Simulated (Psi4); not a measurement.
# AlF2 (SMILES [F][Al][F]) at U-wB97M-V/def2-TZVPP

What is the vertical doublet–quartet gap of AlF2 at U-wB97M-V/def2-TZVPP? 

The calculation is run with Psi4 1.11.

### 1 The structure to begin with

AlF2 has 3 atoms, charge 0, and is taken as a doublet. As SMILES, `[F][Al][F]`. Geometry: relaxed at PBE0-D4/def2-TZVP.

Bond lengths: F1–Al2 1.647 Å, Al2–F3 1.647 Å. Angles: F1–Al2–F3 119.7°.

### 2 The energy at U-wB97M-V/def2-TZVPP

File alf2.xyz:

```xyz
3
AlF2
F      0.533000    -1.361200     0.136400
Al     0.388700     0.275400     0.245200
F     -0.932500     1.021000    -0.394800
```

File run.py:

```python
import numpy as np
from ase.calculators.psi4 import Psi4
from ase.io import read

atoms = read('alf2.xyz')
calc = Psi4(atoms=atoms, method='wb97m-v', basis='def2-TZVPP', memory='1600MB', num_threads=1, charge=0, multiplicity=2, label='alf2', reference='uks')
calc.psi4.set_options({'puream': True, 'e_convergence': 1e-09, 'd_convergence': 1e-08, 'scf_type': 'pk', 'dft_radial_points': 99, 'dft_spherical_points': 590, 'maxiter': 200})
atoms.calc = calc

print(f'energy: {atoms.get_potential_energy():.6f} eV')
```

Started as:

```sh
$ python run.py
```

alf2.dat (excerpt; [...] marks lines left out):

```text
[...]
  Running in c1 symmetry.
[...]
  Nuclear repulsion =   90.260752901983054
[...]
  Multiplicity = 2
[...]
  Nalpha       = 16
  Nbeta        = 15
[...]
    Number of basis functions: 104
[...]
   @UKS iter   1:  -442.12129876868710   -7.76427e-01   6.35726e-03 ADIIS/DIIS
[...]
   @UKS iter  12:  -442.26092794020417   -2.27374e-12   2.62714e-09 DIIS
[...]
   @S^2 Observed:                7.506623598E-01
[...]
    Orbital Energies [Eh]
    ---------------------
    Alpha Occupied:
       1A    -56.353045     2A    -24.878891     3A    -24.878888
       4A     -4.335232     5A     -2.850886     6A     -2.849370
       7A     -2.845892     8A     -1.295515     9A     -1.287788
      10A     -0.605380    11A     -0.568077    12A     -0.543649
      13A     -0.539894    14A     -0.525212    15A     -0.518494
      16A     -0.321712
    Alpha Virtual:
      17A      0.015958    18A      0.080843    19A      0.085618
      20A      0.184638    21A      0.225814    22A      0.226921
      23A      0.254209    24A      0.262642    25A      0.278316
[...]
  @UKS Final Energy:  -442.26092794020417
   => Energetics <=
    Nuclear Repulsion Energy =             90.2607529019830537
    One-Electron Energy =                -796.4009379205951973
    Two-Electron Energy =                 293.4990993720547294
    DFT Exchange-Correlation Energy =     -29.7515909264990022
    Empirical Dispersion Energy =           0.0000000000000000
    VV10 Nonlocal Energy =                  0.1317486328521829
    Total Energy =                       -442.2609279402041693
[...]
 Multipole Moments:
 ------------------------------------------------------------------------------------
     Multipole            Electronic (a.u.)      Nuclear  (a.u.)        Total (a.u.)
 ------------------------------------------------------------------------------------
 L = 1.  Multiply by 2.5417464519 to convert [e a0] to [Debye]
 Dipole X            :          0.3989047            0.1418847            0.5407894
 Dipole Y            :          0.3020130            0.1074172            0.4094302
 Dipole Z            :          0.2538037            0.0902738            0.3440775
 Magnitude           :                                                    0.7605758
[...]
```

On the terminal:

```text
Memory set to   1.490 GiB by Python driver.
  Threads set to 1 by Python driver.

  Memory set to   1.490 GiB by Python driver.
  Threads set to 1 by Python driver.
energy: -12034.532834 eV
```

Run time: 30 s. Hardware: 1 thread of Intel Xeon 6975P-C (Granite Rapids), shared host; peak memory 0.83 GiB.

### 3 The quartet at the same level

alf2.xyz is that of step 2.

File alf2.py:

```python
import psi4

psi4.set_memory(1600000000)
psi4.set_num_threads(1)
psi4.core.set_output_file('run.log', False)

with open('alf2.xyz') as f:
    atoms = ''.join(f.readlines()[2:])
geom = psi4.geometry('0 4\n' + atoms + 'symmetry c1\nno_reorient\nno_com')

psi4.set_options({
    'basis': 'def2-TZVPP',
    'reference': 'uks',
    'puream': True,
    'e_convergence': 1e-09,
    'd_convergence': 1e-08,
    'scf_type': 'pk',
    'dft_radial_points': 99,
    'dft_spherical_points': 590,
    'maxiter': 200,
})

result = psi4.energy('wb97m-v', molecule=geom)
print(f'wb97m-v energy: {result:.10f} Eh')
```

Started as:

```sh
$ python alf2.py
```

run.log (excerpt; [...] marks lines left out):

```text
[...]
  Running in c1 symmetry.
[...]
  Nuclear repulsion =   90.260752901983054
[...]
  Multiplicity = 4
[...]
  Nalpha       = 17
  Nbeta        = 14
[...]
    Number of basis functions: 104
[...]
   @UKS iter   1:  -441.89387709773979   -5.49005e-01   2.86495e-03 ADIIS/DIIS
[...]
   @UKS iter  14:  -441.91879848967994   -4.32010e-12   7.46712e-09 DIIS
[...]
   @S^2 Observed:                3.760983913E+00
[...]
    Orbital Energies [Eh]
    ---------------------
    Alpha Occupied:
       1A    -56.339496     2A    -25.026700     3A    -25.026687
       4A     -4.326693     5A     -2.841453     6A     -2.841165
       7A     -2.839871     8A     -1.428664     9A     -1.422308
      10A     -0.719100    11A     -0.690296    12A     -0.685393
      13A     -0.678665    14A     -0.655634    15A     -0.647263
      16A     -0.331949    17A     -0.176525
    Alpha Virtual:
      18A      0.052164    19A      0.072161    20A      0.182450
      21A      0.207931    22A      0.217500    23A      0.238722
      24A      0.238817    25A      0.252115    26A      0.278630
[...]
  @UKS Final Energy:  -441.91879848967994
   => Energetics <=
    Nuclear Repulsion Energy =             90.2607529019830537
    One-Electron Energy =                -794.0647106324784090
    Two-Electron Energy =                 291.3892116853730840
    DFT Exchange-Correlation Energy =     -29.6353231027344073
    Empirical Dispersion Energy =           0.0000000000000000
    VV10 Nonlocal Energy =                  0.1312706581766591
    Total Energy =                       -441.9187984896799435
[...]
 Multipole Moments:
 ------------------------------------------------------------------------------------
     Multipole            Electronic (a.u.)      Nuclear  (a.u.)        Total (a.u.)
 ------------------------------------------------------------------------------------
 L = 1.  Multiply by 2.5417464519 to convert [e a0] to [Debye]
 Dipole X            :         -3.0024755            2.7544648           -0.2480107
 Dipole Y            :         -1.1674612            0.9796340           -0.1878272
 Dipole Z            :         -1.7867477            1.6289439           -0.1578038
 Magnitude           :                                                    0.3488415
[...]
```

The script printed:

```text
Memory set to   1.490 GiB by Python driver.
  Threads set to 1 by Python driver.
wb97m-v energy: -441.9187984897 Eh
```

It took 34 s on 1 thread of Intel Xeon 6975P-C (Granite Rapids), shared host; peak memory 0.82 GiB.

### 4 Outcome

Level: U-wB97M-V/def2-TZVPP.

| quantity | value |
| --- | --- |
| doublet: total energy | -442.26093 Eh |
| doublet: dipole moment | 1.93 D |
| doublet: HOMO energy (highest over α and β) | -8.75 eV |
| doublet: LUMO energy (lowest over α and β) | -1.86 eV |
| doublet: ⟨S²⟩ | 0.751 |
| quartet: total energy | -441.91880 Eh |
| quartet: dipole moment | 0.89 D |
| quartet: HOMO energy (highest over α and β) | -4.80 eV |
| quartet: ⟨S²⟩ | 3.761 |
| vertical energy of the quartet above the doublet | 9.310 eV |

**Reading.** At this shape the quartet lies 9.31 eV (215 kcal/mol) above the doublet.
